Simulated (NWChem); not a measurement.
# C$_{2}$H$_{4}$O$_{2}$, triplet; SMILES of the neutral closed-shell parent CC(=O)O

```xyz
8

C     -0.2863     1.3671    -0.0502
C      0.0434    -0.0471     0.3056
O     -0.8610    -1.0303     0.0121
O      1.2745    -0.4382    -0.0405
H      0.4430     2.0688     0.3790
H     -0.3084     1.5158    -1.1486
H     -1.2810     1.6025     0.3555
H     -0.7042    -1.3587    -0.8909
```
Atoms are numbered in this order, from 1.

Results from NWChem. Pople sets run with spherical d functions. Spin-unrestricted. The geometry was optimised at PBE0/def2-SVP, spin-unrestricted. This spin state was assumed; another may lie lower. No stability test was run on the SCF state.

For level UHF/6-31G*:

```yaml
highest occupied level (eV): -9.35
lowest empty minus highest occupied level, either spin (eV): 11.85
```

### Question
How do the values read with level PBE0/6-31G* instead?

### Answer
| Quantity | Result |
|---|---|
| highest occupied level (eV) | -5.02 |
| lowest empty minus highest occupied level, either spin (eV) | 0.83 |
